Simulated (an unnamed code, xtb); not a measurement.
# Loss of CH4: C4H9F → C3H5F + CH4

Species: C4H9F `CC(C)CF`, singlet; C3H5F `C/C=C/F`, singlet; CH4 (methane) `C`, singlet. 

Shapes, held fixed at every level: PBE0-D4/def2-TZVP. Flexible molecules stand in one conformer, not always the lowest. Programs: unnamed code, xtb 6.7.1. The zero-point and thermal change to 298 K, harmonic and unscaled (PBE0-D4/def2-TZVP), is -14.1 kJ/mol.

(1) Estimate ΔH(298 K) of this reaction.

## Answers

(1) The highest level, CCSD(T)/CBS estimate, gives ΔH(298 K) = +77.9 kJ/mol; the levels span +69.5 to +98.8. The column of differences is taken from that level and isn't an error. No measured value is set beside it here. The CBS estimate extrapolates MP2 from def2-TZVPP and def2-QZVPP and adds CCSD(T) − MP2 in the triple-zeta set, cores frozen. Core time is wall time times threads, on shared x86 and Arm servers, and rough.

```tsv
level	kind	ΔH(298 K) (kJ/mol)	less CCSD(T)/CBS estimate	core time (sum over the molecules)
GFN2-xTB	semi-empirical	+98.8	+20.9	–
PBE-D4/def2-TZVPP	GGA	+69.5	-8.4	16 s
r2SCAN-D4/def2-TZVPP	meta-GGA	+74.2	-3.7	27 s
wB97M-V/def2-TZVPP	range-separated hybrid	+77.4	-0.5	57 s
MP2/def2-SVP	perturbation theory	+92.1	+14.2	–
CCSD(T)/def2-SVP	coupled cluster or CI	+84.1	+6.2	31 s
CCSD/def2-SVP	coupled cluster or CI	+85.4	+7.5	–
CCSD(T)/CBS estimate	coupled cluster or CI	+77.9	0.0	13 min
```

Run times: on 1 to 4 threads of various AMD EPYC and Arm Neoverse processors (where recorded). Some hosts were shared with other jobs. The unnamed code was a development build.
